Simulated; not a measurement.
# CH₆OSi: a torsion, relaxed point by point, part 2 of 4

Wanted for CH₆OSi: a torsion, relaxed point by point.

Gaussian bases.

**8. Turn 80°, PBE0-D4/def2-TZVP**

Contents of input.yaml:

```yaml
crystal:
  periodic: [false, false, false]
  atoms:
    - { symbol: C, position_ang: [1.63998433, 0.2748483, 0.37616536] }
    - { symbol: O, position_ang: [0.40094229, 0.60907051, -0.19913603] }
    - { symbol: Si, position_ang: [-0.98135187, -0.26037342, -0.05251923] }
    - { symbol: H, position_ang: [1.51835792, -0.23151512, 1.3407144] }
    - { symbol: H, position_ang: [2.21695682, -0.37774555, -0.28780071] }
    - { symbol: H, position_ang: [2.20740766, 1.19383124, 0.53622989] }
    - { symbol: H, position_ang: [-0.88598012, -1.15830901, 1.13368275] }
    - { symbol: H, position_ang: [-1.21638703, -1.10359804, -1.25602227] }
    - { symbol: H, position_ang: [-2.11068249, 0.68882609, 0.09898608] }
basis:
  gaussian: { orbitals: def2-TZVP }
hamiltonian:
  xc: pbe0
  dispersion: d4
output:
  forces: true
```

Started as:

```console
$ dft run input.yaml --threads 4 --pin off --max-ram 10240MiB --backend cpu --events-out ev --progress --plain --runs-dir out
```

The log of the run, cut to the lines that bear on the results:

```text
Warning: RAYON_NUM_THREADS=4 ignored (pool sized by the plan → 4); use --threads N
[...]
Functional definition: PBE0
[...]
863 factors; their error is unknown
[...]
mean field -11054.50777736 eV, -406.2456678035 hartree, gradient 3.6e-5 eV, S^2 0.000000; 0 other end points of the search recorded, 0 dependent functions left out
[...]
reference -11054.50780838 eV, -406.2456689436 hartree; 17, 17 occupied and 118, 118 virtual orbitals, 863 factors
[...]
Atom 4 at     2.216957    -0.377746    -0.287801 Å, force    -0.000040    -0.000012     0.000005 eV/Å
Atom 5 at     2.207408     1.193831     0.536230 Å, force     0.000191    -0.000048    -0.000068 eV/Å
Atom 6 at    -0.885980    -1.158309     1.133683 Å, force    -0.017110     0.032278     0.025728 eV/Å
Atom 7 at    -1.216387    -1.103598    -1.256022 Å, force     0.000180    -0.000138     0.000005 eV/Å
Atom 8 at    -2.110682     0.688826     0.098986 Å, force    -0.000108    -0.000061    -0.000436 eV/Å
Dipole moment:     0.165770    -0.107784     0.127069 e Å
```

Wall time 1.3 s (4 threads of Arm Neoverse V1, shared host); peak memory 0.22 GiB.

**9. Turn 100°, PBE0-D4/def2-TZVP**

Contents of input.yaml:

```yaml
crystal:
  periodic: [false, false, false]
  atoms:
    - { symbol: C, position_ang: [1.62103035, 0.287035, 0.3944265] }
    - { symbol: O, position_ang: [0.38158082, 0.66283877, -0.15677981] }
    - { symbol: Si, position_ang: [-0.967394, -0.26753001, -0.06408468] }
    - { symbol: H, position_ang: [1.51472536, -0.05714551, 1.42998041] }
    - { symbol: H, position_ang: [2.0934011, -0.51048225, -0.19050581] }
    - { symbol: H, position_ang: [2.27880359, 1.15780479, 0.38449508] }
    - { symbol: H, position_ang: [-1.06214487, -0.89905505, 1.28298104] }
    - { symbol: H, position_ang: [-0.94638035, -1.36088002, -1.07572376] }
    - { symbol: H, position_ang: [-2.12432359, 0.62206689, -0.31627615] }
basis:
  gaussian: { orbitals: def2-TZVP }
hamiltonian:
  xc: pbe0
  dispersion: d4
output:
  forces: true
```

Started as:

```console
$ dft run input.yaml --threads 4 --pin off --max-ram 10240MiB --backend cpu --events-out ev --progress --plain --runs-dir out
```

The log of the run, cut to the lines that bear on the results:

```text
Warning: RAYON_NUM_THREADS=4 ignored (pool sized by the plan → 4); use --threads N
[...]
Functional definition: PBE0
[...]
863 factors; their error is unknown
[...]
mean field -11054.53054159 eV, -406.2465043737 hartree, gradient 3.4e-5 eV, S^2 0.000000; 0 other end points of the search recorded, 0 dependent functions left out
[...]
reference -11054.53057239 eV, -406.2465055055 hartree; 17, 17 occupied and 118, 118 virtual orbitals, 863 factors
[...]
Atom 4 at     2.093401    -0.510482    -0.190506 Å, force     0.000012    -0.000008     0.000009 eV/Å
Atom 5 at     2.278804     1.157805     0.384495 Å, force    -0.000001    -0.000007    -0.000057 eV/Å
Atom 6 at    -1.062145    -0.899055     1.282981 Å, force    -0.020999     0.032118     0.013609 eV/Å
Atom 7 at    -0.946380    -1.360880    -1.075724 Å, force     0.000192    -0.000223     0.000256 eV/Å
Atom 8 at    -2.124324     0.622067    -0.316276 Å, force     0.000085     0.000008    -0.000173 eV/Å
Dipole moment:     0.161627    -0.116076     0.114369 e Å
```

It took 1.2 s on 4 threads of Arm Neoverse V1, shared host; peak memory 0.22 GiB.

**10. Turn 0°, wB97M-V/def2-TZVPP**

Contents of input.yaml:

```yaml
crystal:
  periodic: [false, false, false]
  atoms:
    - { symbol: C, position_ang: [1.65297348, 0.1629023, 0.27371231] }
    - { symbol: O, position_ang: [0.48430101, 0.33929952, -0.4919405] }
    - { symbol: Si, position_ang: [-0.98628373, -0.18738099, 0.01420189] }
    - { symbol: H, position_ang: [1.86364769, -0.89906909, 0.44714879] }
    - { symbol: H, position_ang: [2.49058916, 0.59592996, -0.27543286] }
    - { symbol: H, position_ang: [1.57733726, 0.66634232, 1.24483349] }
    - { symbol: H, position_ang: [-0.97920598, -1.66287244, 0.2242038] }
    - { symbol: H, position_ang: [-1.95170724, 0.17678532, -1.04749827] }
    - { symbol: H, position_ang: [-1.36672165, 0.45632312, 1.30344136] }
basis:
  gaussian: { orbitals: def2-TZVPP }
hamiltonian:
  xc: { name: wB97M-V }
```

Started as:

```console
$ dft run input.yaml --threads 4 --pin off --max-ram 10240MiB --backend cpu --events-out ev --progress --plain --runs-dir out
```

The log of the run, cut to the lines that bear on the results:

```text
Warning: RAYON_NUM_THREADS=4 ignored (pool sized by the plan → 4); use --threads N
[...]
Functional definition: wB97M-V
[...]
  gx(w, u) = 1 - cx + cx01*u + cx10*w
  gss(w, u) = css00 + css04*u^4 + css10*w + css20*w^2 + css43*w^4*u^3
  gos(w, u) = cos00 + cos10*w + (cos20 + cos21*u)*w^2 + (cos60 + cos61*u)*w^6
[...]
      + integral(e_c_pw_mod_opposite_spin*gos(b97_w_opposite, b97_u_opposite)) + vv10(b, c)
976 factors; their error is unknown
244 factors; integrals over basis functions are off by at most 1.2e-5 eV
[...]
mean field -11059.45821434 eV, -406.4275930068 hartree, gradient 7.0e-5 eV, S^2 0.000000; 0 other end points of the search recorded, 0 dependent functions left out
reference -11059.45826352 eV, -406.4275948145 hartree; 17, 17 occupied and 171, 171 virtual orbitals, 976 factors
Total energy: -11059.45826352 eV, -406.4275948145 hartree
```

Wall time 4.7 s (4 threads of Arm Neoverse V1, shared host); peak memory 0.48 GiB.

**11. Turn 20°, wB97M-V/def2-TZVPP**

Contents of input.yaml:

```yaml
crystal:
  periodic: [false, false, false]
  atoms:
    - { symbol: C, position_ang: [1.65552701, 0.18058773, 0.28557966] }
    - { symbol: O, position_ang: [0.47657805, 0.37577678, -0.45819148] }
    - { symbol: Si, position_ang: [-0.98975676, -0.19809188, 0.00485684] }
    - { symbol: H, position_ang: [1.77762607, -0.86819767, 0.58096043] }
    - { symbol: H, position_ang: [2.50499848, 0.46634667, -0.33711883] }
    - { symbol: H, position_ang: [1.66507269, 0.80003618, 1.1897414] }
    - { symbol: H, position_ang: [-0.84580157, -1.56564723, 0.58063265] }
    - { symbol: H, position_ang: [-1.84752973, -0.21829823, -1.20234774] }
    - { symbol: H, position_ang: [-1.60989255, 0.6681266, 1.04612306] }
basis:
  gaussian: { orbitals: def2-TZVPP }
hamiltonian:
  xc: { name: wB97M-V }
```

Started as:

```console
$ dft run input.yaml --threads 4 --pin off --max-ram 10240MiB --backend cpu --events-out ev --progress --plain --runs-dir out
```

The log of the run, cut to the lines that bear on the results:

```text
Warning: RAYON_NUM_THREADS=4 ignored (pool sized by the plan → 4); use --threads N
[...]
Functional definition: wB97M-V
[...]
  gx(w, u) = 1 - cx + cx01*u + cx10*w
  gss(w, u) = css00 + css04*u^4 + css10*w + css20*w^2 + css43*w^4*u^3
  gos(w, u) = cos00 + cos10*w + (cos20 + cos21*u)*w^2 + (cos60 + cos61*u)*w^6
[...]
      + integral(e_c_pw_mod_opposite_spin*gos(b97_w_opposite, b97_u_opposite)) + vv10(b, c)
976 factors; their error is unknown
244 factors; integrals over basis functions are off by at most 1.0e-5 eV
[...]
mean field -11059.44667862 eV, -406.4271690771 hartree, gradient 6.3e-5 eV, S^2 0.000000; 0 other end points of the search recorded, 0 dependent functions left out
reference -11059.44672771 eV, -406.4271708812 hartree; 17, 17 occupied and 171, 171 virtual orbitals, 976 factors
Total energy: -11059.44672771 eV, -406.4271708812 hartree
```

It took 4.7 s on 4 threads of Arm Neoverse V1, shared host; peak memory 0.48 GiB.

**12. Turn 40°, wB97M-V/def2-TZVPP**

Contents of input.yaml:

```yaml
crystal:
  periodic: [false, false, false]
  atoms:
    - { symbol: C, position_ang: [1.66317432, 0.20328715, 0.3032361] }
    - { symbol: O, position_ang: [0.46460872, 0.41726711, -0.4006914] }
    - { symbol: Si, position_ang: [-0.99629909, -0.21389037, -0.00631862] }
    - { symbol: H, position_ang: [1.70180826, -0.79792197, 0.74777879] }
    - { symbol: H, position_ang: [2.49776072, 0.30579291, -0.39324737] }
    - { symbol: H, position_ang: [1.78551159, 0.94241212, 1.10220003] }
    - { symbol: H, position_ang: [-0.80837636, -1.39793985, 0.87977376] }
    - { symbol: H, position_ang: [-1.68637486, -0.60233567, -1.26021706] }
    - { symbol: H, position_ang: [-1.83349426, 0.78052261, 0.71819407] }
basis:
  gaussian: { orbitals: def2-TZVPP }
hamiltonian:
  xc: { name: wB97M-V }
```

Started as:

```console
$ dft run input.yaml --threads 4 --pin off --max-ram 10240MiB --backend cpu --events-out ev --progress --plain --runs-dir out
```

The log of the run, cut to the lines that bear on the results:

```text
Warning: RAYON_NUM_THREADS=4 ignored (pool sized by the plan → 4); use --threads N
[...]
Functional definition: wB97M-V
[...]
  gx(w, u) = 1 - cx + cx01*u + cx10*w
  gss(w, u) = css00 + css04*u^4 + css10*w + css20*w^2 + css43*w^4*u^3
  gos(w, u) = cos00 + cos10*w + (cos20 + cos21*u)*w^2 + (cos60 + cos61*u)*w^6
[...]
      + integral(e_c_pw_mod_opposite_spin*gos(b97_w_opposite, b97_u_opposite)) + vv10(b, c)
976 factors; their error is unknown
244 factors; integrals over basis functions are off by at most 1.3e-5 eV
[...]
mean field -11059.42272798 eV, -406.4262889073 hartree, gradient 5.4e-5 eV, S^2 0.000000; 0 other end points of the search recorded, 0 dependent functions left out
reference -11059.42277696 eV, -406.4262907074 hartree; 17, 17 occupied and 171, 171 virtual orbitals, 976 factors
Total energy: -11059.42277696 eV, -406.4262907074 hartree
```

Run time: 4.7 s. Hardware: 4 threads of Arm Neoverse V1, shared host; peak memory 0.48 GiB.

**13. Turn 60°, wB97M-V/def2-TZVPP**

Contents of input.yaml:

```yaml
crystal:
  periodic: [false, false, false]
  atoms:
    - { symbol: C, position_ang: [1.66047093, 0.24398137, 0.33836696] }
    - { symbol: O, position_ang: [0.43475421, 0.51062328, -0.29550803] }
    - { symbol: Si, position_ang: [-0.99540825, -0.24076589, -0.02831649] }
    - { symbol: H, position_ang: [1.57475187, -0.55989701, 1.07862909] }
    - { symbol: H, position_ang: [2.40385656, -0.05041818, -0.40760371] }
    - { symbol: H, position_ang: [2.01542396, 1.1452185, 0.84581039] }
    - { symbol: H, position_ang: [-0.81991998, -1.28613475, 1.0199775] }
    - { symbol: H, position_ang: [-1.47598169, -0.87445502, -1.28337917] }
    - { symbol: H, position_ang: [-2.00896151, 0.74756179, 0.42283417] }
basis:
  gaussian: { orbitals: def2-TZVPP }
hamiltonian:
  xc: { name: wB97M-V }
```

Started as:

```console
$ dft run input.yaml --threads 4 --pin off --max-ram 10240MiB --backend cpu --events-out ev --progress --plain --runs-dir out
```

The log of the run, cut to the lines that bear on the results:

```text
Warning: RAYON_NUM_THREADS=4 ignored (pool sized by the plan → 4); use --threads N
[...]
Functional definition: wB97M-V
[...]
  gx(w, u) = 1 - cx + cx01*u + cx10*w
  gss(w, u) = css00 + css04*u^4 + css10*w + css20*w^2 + css43*w^4*u^3
  gos(w, u) = cos00 + cos10*w + (cos20 + cos21*u)*w^2 + (cos60 + cos61*u)*w^6
[...]
      + integral(e_c_pw_mod_opposite_spin*gos(b97_w_opposite, b97_u_opposite)) + vv10(b, c)
976 factors; their error is unknown
244 factors; integrals over basis functions are off by at most 1.3e-5 eV
[...]
mean field -11059.40938409 eV, -406.4257985284 hartree, gradient 5.0e-5 eV, S^2 0.000000; 0 other end points of the search recorded, 0 dependent functions left out
reference -11059.40943336 eV, -406.4258003392 hartree; 17, 17 occupied and 171, 171 virtual orbitals, 976 factors
Total energy: -11059.40943336 eV, -406.4258003392 hartree
```

Wall time 4.6 s (4 threads of Arm Neoverse V1, shared host); peak memory 0.48 GiB.

**14. Turn 80°, wB97M-V/def2-TZVPP**

Contents of input.yaml:

```yaml
crystal:
  periodic: [false, false, false]
  atoms:
    - { symbol: C, position_ang: [1.63998433, 0.2748483, 0.37616536] }
    - { symbol: O, position_ang: [0.40094229, 0.60907051, -0.19913603] }
    - { symbol: Si, position_ang: [-0.98135187, -0.26037342, -0.05251923] }
    - { symbol: H, position_ang: [1.51835792, -0.23151512, 1.3407144] }
    - { symbol: H, position_ang: [2.21695682, -0.37774555, -0.28780071] }
    - { symbol: H, position_ang: [2.20740766, 1.19383124, 0.53622989] }
    - { symbol: H, position_ang: [-0.88598012, -1.15830901, 1.13368275] }
    - { symbol: H, position_ang: [-1.21638703, -1.10359804, -1.25602227] }
    - { symbol: H, position_ang: [-2.11068249, 0.68882609, 0.09898608] }
basis:
  gaussian: { orbitals: def2-TZVPP }
hamiltonian:
  xc: { name: wB97M-V }
```

Started as:

```console
$ dft run input.yaml --threads 4 --pin off --max-ram 10240MiB --backend cpu --events-out ev --progress --plain --runs-dir out
```

The log of the run, cut to the lines that bear on the results:

```text
Warning: RAYON_NUM_THREADS=4 ignored (pool sized by the plan → 4); use --threads N
[...]
Functional definition: wB97M-V
[...]
  gx(w, u) = 1 - cx + cx01*u + cx10*w
  gss(w, u) = css00 + css04*u^4 + css10*w + css20*w^2 + css43*w^4*u^3
  gos(w, u) = cos00 + cos10*w + (cos20 + cos21*u)*w^2 + (cos60 + cos61*u)*w^6
[...]
      + integral(e_c_pw_mod_opposite_spin*gos(b97_w_opposite, b97_u_opposite)) + vv10(b, c)
976 factors; their error is unknown
244 factors; integrals over basis functions are off by at most 1.3e-5 eV
[...]
mean field -11059.42292903 eV, -406.4262962957 hartree, gradient 5.4e-5 eV, S^2 0.000000; 0 other end points of the search recorded, 0 dependent functions left out
reference -11059.42297801 eV, -406.4262980958 hartree; 17, 17 occupied and 171, 171 virtual orbitals, 976 factors
Total energy: -11059.42297801 eV, -406.4262980958 hartree
```

Wall time 4.6 s (4 threads of Arm Neoverse V1, shared host); peak memory 0.48 GiB.

**15. Turn 100°, wB97M-V/def2-TZVPP**

Contents of input.yaml:

```yaml
crystal:
  periodic: [false, false, false]
  atoms:
    - { symbol: C, position_ang: [1.62103035, 0.287035, 0.3944265] }
    - { symbol: O, position_ang: [0.38158082, 0.66283877, -0.15677981] }
    - { symbol: Si, position_ang: [-0.967394, -0.26753001, -0.06408468] }
    - { symbol: H, position_ang: [1.51472536, -0.05714551, 1.42998041] }
    - { symbol: H, position_ang: [2.0934011, -0.51048225, -0.19050581] }
    - { symbol: H, position_ang: [2.27880359, 1.15780479, 0.38449508] }
    - { symbol: H, position_ang: [-1.06214487, -0.89905505, 1.28298104] }
    - { symbol: H, position_ang: [-0.94638035, -1.36088002, -1.07572376] }
    - { symbol: H, position_ang: [-2.12432359, 0.62206689, -0.31627615] }
basis:
  gaussian: { orbitals: def2-TZVPP }
hamiltonian:
  xc: { name: wB97M-V }
```

Started as:

```console
$ dft run input.yaml --threads 4 --pin off --max-ram 10240MiB --backend cpu --events-out ev --progress --plain --runs-dir out
```

The log of the run, cut to the lines that bear on the results:

```text
Warning: RAYON_NUM_THREADS=4 ignored (pool sized by the plan → 4); use --threads N
[...]
Functional definition: wB97M-V
[...]
  gx(w, u) = 1 - cx + cx01*u + cx10*w
  gss(w, u) = css00 + css04*u^4 + css10*w + css20*w^2 + css43*w^4*u^3
  gos(w, u) = cos00 + cos10*w + (cos20 + cos21*u)*w^2 + (cos60 + cos61*u)*w^6
[...]
      + integral(e_c_pw_mod_opposite_spin*gos(b97_w_opposite, b97_u_opposite)) + vv10(b, c)
976 factors; their error is unknown
244 factors; integrals over basis functions are off by at most 1.1e-5 eV
[...]
mean field -11059.44687454 eV, -406.4271762771 hartree, gradient 6.3e-5 eV, S^2 0.000000; 0 other end points of the search recorded, 0 dependent functions left out
reference -11059.44692363 eV, -406.4271780811 hartree; 17, 17 occupied and 171, 171 virtual orbitals, 976 factors
Total energy: -11059.44692363 eV, -406.4271780811 hartree
```

Wall time 4.6 s (4 threads of Arm Neoverse V1, shared host); peak memory 0.49 GiB.

**16. Turn 0°, PBE-D4/def2-TZVPP**

Contents of input.yaml:

```yaml
crystal:
  periodic: [false, false, false]
  atoms:
    - { symbol: C, position_ang: [1.65297348, 0.1629023, 0.27371231] }
    - { symbol: O, position_ang: [0.48430101, 0.33929952, -0.4919405] }
    - { symbol: Si, position_ang: [-0.98628373, -0.18738099, 0.01420189] }
    - { symbol: H, position_ang: [1.86364769, -0.89906909, 0.44714879] }
    - { symbol: H, position_ang: [2.49058916, 0.59592996, -0.27543286] }
    - { symbol: H, position_ang: [1.57733726, 0.66634232, 1.24483349] }
    - { symbol: H, position_ang: [-0.97920598, -1.66287244, 0.2242038] }
    - { symbol: H, position_ang: [-1.95170724, 0.17678532, -1.04749827] }
    - { symbol: H, position_ang: [-1.36672165, 0.45632312, 1.30344136] }
basis:
  gaussian: { orbitals: def2-TZVPP }
hamiltonian:
  xc: pbe
  dispersion: d4
```

Started as:

```console
$ dft run input.yaml --threads 4 --pin off --max-ram 10240MiB --backend cpu --events-out ev --progress --plain --runs-dir out
```

The log of the run, cut to the lines that bear on the results:

```text
Warning: RAYON_NUM_THREADS=4 ignored (pool sized by the plan → 4); use --threads N
[...]
Functional definition: PBE
[...]
973 factors; their error is unknown
[...]
mean field -11053.47715879 eV, -406.2077932697 hartree, gradient 1.2e-5 eV, S^2 0.000000; 0 other end points of the search recorded, 0 dependent functions left out
reference -11053.47720038 eV, -406.2077947981 hartree; 17, 17 occupied and 171, 171 virtual orbitals, 973 factors
Total energy: -11053.60783973 eV, -406.2125957058 hartree
```

It took 1.1 s on 4 threads of Arm Neoverse V1, shared host; peak memory 0.19 GiB.

**17. Turn 20°, PBE-D4/def2-TZVPP**

Contents of input.yaml:

```yaml
crystal:
  periodic: [false, false, false]
  atoms:
    - { symbol: C, position_ang: [1.65552701, 0.18058773, 0.28557966] }
    - { symbol: O, position_ang: [0.47657805, 0.37577678, -0.45819148] }
    - { symbol: Si, position_ang: [-0.98975676, -0.19809188, 0.00485684] }
    - { symbol: H, position_ang: [1.77762607, -0.86819767, 0.58096043] }
    - { symbol: H, position_ang: [2.50499848, 0.46634667, -0.33711883] }
    - { symbol: H, position_ang: [1.66507269, 0.80003618, 1.1897414] }
    - { symbol: H, position_ang: [-0.84580157, -1.56564723, 0.58063265] }
    - { symbol: H, position_ang: [-1.84752973, -0.21829823, -1.20234774] }
    - { symbol: H, position_ang: [-1.60989255, 0.6681266, 1.04612306] }
basis:
  gaussian: { orbitals: def2-TZVPP }
hamiltonian:
  xc: pbe
  dispersion: d4
```

Started as:

```console
$ dft run input.yaml --threads 4 --pin off --max-ram 10240MiB --backend cpu --events-out ev --progress --plain --runs-dir out
```

The log of the run, cut to the lines that bear on the results:

```text
Warning: RAYON_NUM_THREADS=4 ignored (pool sized by the plan → 4); use --threads N
[...]
Functional definition: PBE
[...]
973 factors; their error is unknown
[...]
mean field -11053.46537464 eV, -406.2073602099 hartree, gradient 4.8e-5 eV, S^2 0.000000; 0 other end points of the search recorded, 0 dependent functions left out
reference -11053.46541629 eV, -406.2073617408 hartree; 17, 17 occupied and 171, 171 virtual orbitals, 973 factors
Total energy: -11053.59581643 eV, -406.2121538574 hartree
```

Run time: 1.1 s. Hardware: 4 threads of Arm Neoverse V1, shared host; peak memory 0.19 GiB.

(Part 2 of 4 ends here.)
